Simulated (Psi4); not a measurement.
# M06-L/3-21G (sweep point 2) run of CH2AlN (SMILES N#[C][AlH2])

Aim: the vertical electron affinity of CH2AlN at M06-L/3-21G (sweep point 2), from 2 runs. The job is set up through a Python script.

The results are computed with Psi4 1.11.

## Step 1: The system as given

The species is CH2AlN (5 atoms), meant as a singlet with charge 0. As SMILES, `N#[C][AlH2]`. The shape is that of a PBE0-D4/def2-TZVP optimisation.

Bond lengths: N1–C2 1.154 Å, C2–Al3 1.938 Å, Al3–H4 1.573 Å, Al3–H5 1.572 Å. Angles: N1–C2–Al3 180.0°, C2–Al3–H4 117.0°, C2–Al3–H5 117.0°, H4–Al3–H5 126.1°.

## Step 2: A single-point energy at M06-L/3-21G (sweep point 2)

Contents of ch2aln.py:

```python
import psi4

psi4.set_memory('1600 MB')
psi4.set_num_threads(1)
psi4.core.set_output_file('output.dat', False)

geom = psi4.geometry("""
0 1
N      1.382300    -1.346000     1.394200
C      0.714200    -0.698000     0.711800
Al    -0.407200     0.390000    -0.434600
H     -1.629700    -0.322900    -1.120200
H     -0.009700     1.903200    -0.592600
units angstrom
symmetry c1
""")

psi4.set_options({
    'basis': '3-21G',
    'puream': True,
    'scf_type': 'pk',
    'dft_radial_points': 99,
    'dft_spherical_points': 590,
})

e, wfn = psi4.energy('m06-l', return_wfn=True)
print('E =', round(e, 9))
for k, v in sorted(psi4.core.scalar_variables().items()):
    print(f'{k:45s} {v:18.10f}')
```

Launch:

```sh
$ python ch2aln.py
```

output.dat:

```text
[...]
  Running in c1 symmetry.
[...]
  Nuclear repulsion =   69.014155576228063
[...]
  Multiplicity = 1
[...]
  Nalpha       = 14
  Nbeta        = 14
[...]
    Number of basis functions: 35
[...]
   @RKS iter   1:  -334.52178462650028   -6.02594e-01   1.08840e-02 ADIIS/DIIS
[...]
   @RKS iter   8:  -334.60002473925334   -8.33791e-09   1.27556e-07 DIIS
[...]
    Orbital Energies [Eh]
    ---------------------
    Doubly Occupied:
       1A    -55.370434     2A    -14.096152     3A     -9.997749
       4A     -4.095153     5A     -2.617795     6A     -2.610958
       7A     -2.608987     8A     -0.885155     9A     -0.478891
      10A     -0.368596    11A     -0.331688    12A     -0.324798
      13A     -0.301981    14A     -0.291563
[...]
  @RKS Final Energy:  -334.60002473925334
   => Energetics <=
    Nuclear Repulsion Energy =             69.0141555762280632
    One-Electron Energy =                -598.0120838165784107
    Two-Electron Energy =                 225.9919515378121559
    DFT Exchange-Correlation Energy =     -31.5940480367151437
    Empirical Dispersion Energy =           0.0000000000000000
    VV10 Nonlocal Energy =                  0.0000000000000000
    Total Energy =                       -334.6000247392533424
[...]
 Multipole Moments:
 ------------------------------------------------------------------------------------
     Multipole            Electronic (a.u.)      Nuclear  (a.u.)        Total (a.u.)
 ------------------------------------------------------------------------------------
 L = 1.  Multiply by 2.5417464519 to convert [e a0] to [Debye]
 Dipole X            :          0.7335087           -1.4258200           -0.6923113
 Dipole Y            :         -0.7114593            1.3831863            0.6717270
 Dipole Z            :          0.7502777           -1.4576532           -0.7073754
 Magnitude           :                                                    1.1961990
[...]
```

Standard output:

```text
E = -334.600024739
CURRENT ENERGY                                   -334.6000247393
CURRENT REFERENCE ENERGY                         -334.6000247393
DD SOLVATION ENERGY                                 0.0000000000
DFT FUNCTIONAL TOTAL ENERGY                      -334.6000247393
DFT TOTAL ENERGY                                 -334.6000247393
DFT VV10 ENERGY                                     0.0000000000
DFT XC ENERGY                                     -31.5940480367
GRID ELECTRONS ALPHA                               13.9999999998
GRID ELECTRONS BETA                                13.9999999998
GRID ELECTRONS TOTAL                               27.9999999996
NUCLEAR REPULSION ENERGY                           69.0141555762
ONE-ELECTRON ENERGY                              -598.0120838166
PCM POLARIZATION ENERGY                             0.0000000000
PE ENERGY                                           0.0000000000
SCF ITERATION ENERGY                             -334.6000247393
SCF ITERATIONS                                      8.0000000000
SCF TOTAL ENERGY                                 -334.6000247393
TWO-ELECTRON ENERGY                               225.9919515378
XC GRID RADIAL POINTS                              99.0000000000
XC GRID SPHERICAL POINTS                          590.0000000000
XC GRID TOTAL POINTS                           279850.0000000000
```

Run time: 12 s. Hardware: 1 thread of AMD EPYC 7R43 (Zen 3), shared host; peak memory 0.79 GiB.

## Step 3: The doublet anion at the same level

Contents of calc.py:

```python
import psi4

psi4.set_memory('1600 MB')
psi4.set_num_threads(1)
psi4.core.set_output_file('ch2aln.out', False)

geom = psi4.geometry("""
-1 2
N      1.382300    -1.346000     1.394200
C      0.714200    -0.698000     0.711800
Al    -0.407200     0.390000    -0.434600
H     -1.629700    -0.322900    -1.120200
H     -0.009700     1.903200    -0.592600
symmetry c1
""")

options = {'basis': '3-21G', 'reference': 'uks', 'puream': True, 'scf_type': 'pk', 'dft_radial_points': 99, 'dft_spherical_points': 590, 'maxiter': 150}
psi4.set_options(options)

e = psi4.energy("M06-L", molecule=geom)
print(f'total energy {e:.8f} hartree = {e * 27.211386:.5f} eV')
for k, v in sorted(psi4.core.scalar_variables().items()):
    print(f'{k:45s} {v:18.10f}')
```

Launch:

```sh
$ python calc.py
```

ch2aln.out:

```text
[...]
  Running in c1 symmetry.
[...]
  Nuclear repulsion =   69.014155576228063
[...]
  Multiplicity = 2
[...]
  Nalpha       = 15
  Nbeta        = 14
[...]
    Number of basis functions: 35
[...]
   @UKS iter   1:  -334.43286888360035   -5.13678e-01   1.53926e-02 ADIIS/DIIS
[...]
   @UKS iter  10:  -334.61905946011223   -1.99232e-08   8.45266e-07 DIIS
[...]
   @S^2 Observed:                7.567864370E-01
[...]
    Orbital Energies [Eh]
    ---------------------
    Alpha Occupied:
       1A    -55.105210     2A    -13.876490     3A     -9.791328
       4A     -3.833278     5A     -2.351604     6A     -2.350876
       7A     -2.349481     8A     -0.679101     9A     -0.260346
      10A     -0.156170    11A     -0.125584    12A     -0.123224
      13A     -0.091017    14A     -0.089052    15A      0.070041
    Alpha Virtual:
      16A      0.195283    17A      0.228635    18A      0.239781
      19A      0.239808    20A      0.330126    21A      0.348818
      22A      0.409497    23A      0.451180    24A      0.452153
      25A      0.808425    26A      0.968734    27A      1.023774
[...]
  @UKS Final Energy:  -334.61905946011223
   => Energetics <=
    Nuclear Repulsion Energy =             69.0141555762280632
    One-Electron Energy =                -604.4296754480999425
    Two-Electron Energy =                 232.6142539130644025
    DFT Exchange-Correlation Energy =     -31.8177935013047843
    Empirical Dispersion Energy =           0.0000000000000000
    VV10 Nonlocal Energy =                  0.0000000000000000
    Total Energy =                       -334.6190594601122257
[...]
 Multipole Moments:
 ------------------------------------------------------------------------------------
     Multipole            Electronic (a.u.)      Nuclear  (a.u.)        Total (a.u.)
 ------------------------------------------------------------------------------------
 L = 1.  Multiply by 2.5417464519 to convert [e a0] to [Debye]
 Dipole X            :          1.6380558           -1.4258200            0.2122358
 Dipole Y            :         -1.5889572            1.3831863           -0.2057709
 Dipole Z            :          1.6746286           -1.4576532            0.2169754
 Magnitude           :                                                    0.3666934
[...]
```

On the terminal:

```text
total energy -334.61905946 hartree = -9105.44839 eV
CURRENT ENERGY                                   -334.6190594601
CURRENT REFERENCE ENERGY                         -334.6190594601
DD SOLVATION ENERGY                                 0.0000000000
DFT FUNCTIONAL TOTAL ENERGY                      -334.6190594601
DFT TOTAL ENERGY                                 -334.6190594601
DFT VV10 ENERGY                                     0.0000000000
DFT XC ENERGY                                     -31.8177935013
GRID ELECTRONS ALPHA                               14.9999998494
GRID ELECTRONS BETA                                13.9999999998
GRID ELECTRONS TOTAL                               28.9999998492
NUCLEAR REPULSION ENERGY                           69.0141555762
ONE-ELECTRON ENERGY                              -604.4296754481
PCM POLARIZATION ENERGY                             0.0000000000
PE ENERGY                                           0.0000000000
SCF ITERATION ENERGY                             -334.6190594601
SCF ITERATIONS                                     10.0000000000
SCF TOTAL ENERGY                                 -334.6190594601
TWO-ELECTRON ENERGY                               232.6142539131
XC GRID RADIAL POINTS                              99.0000000000
XC GRID SPHERICAL POINTS                          590.0000000000
XC GRID TOTAL POINTS                           279850.0000000000
```

Run time: 17 s. Hardware: 1 thread of AMD EPYC 7R43 (Zen 3), shared host; peak memory 0.79 GiB.

## Step 4: What came out

Level: M06-L/3-21G (sweep point 2).

| quantity | value |
| --- | --- |
| singlet CH2AlN: total energy | -334.60002 Eh |
| singlet CH2AlN: dipole moment | 3.04 D |
| singlet CH2AlN: HOMO energy | -7.93 eV |
| singlet CH2AlN: LUMO energy | -2.71 eV |
| singlet CH2AlN: HOMO–LUMO gap | 5.22 eV |
| doublet anion: total energy | -334.61906 Eh |
| doublet anion: HOMO energy (highest over α and β) | 1.91 eV |
| doublet anion: LUMO energy (lowest over α and β) | 2.88 eV |
| doublet anion: ⟨S²⟩ | 0.757 |
| vertical electron affinity (to the doublet anion) | 0.518 eV |

At fixed nuclei the extra electron is bound by 0.52 eV (11.9 kcal/mol). The basis has no diffuse functions, so the error can be as large as this value. The HOMO (doublet anion) lies at positive energy, 1.91 eV, as semi-local functionals often give for anions; only total energies tell whether the electron is bound.
